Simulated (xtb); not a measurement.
A geometry relaxed with GFN2-xTB (xtb), charge 0, multiplicity 1:

```xyz
2

S      0.9501     0.0000     0.0000
S     -0.9501     0.0000     0.0000
```

**Question.** Write the SMILES and the bond lengths and angles.

**Answer.** `S=S`
Bonds (Å): S1–S2 1.900.
This run is the singlet; the ground state of S₂, like that of O₂, is a triplet.
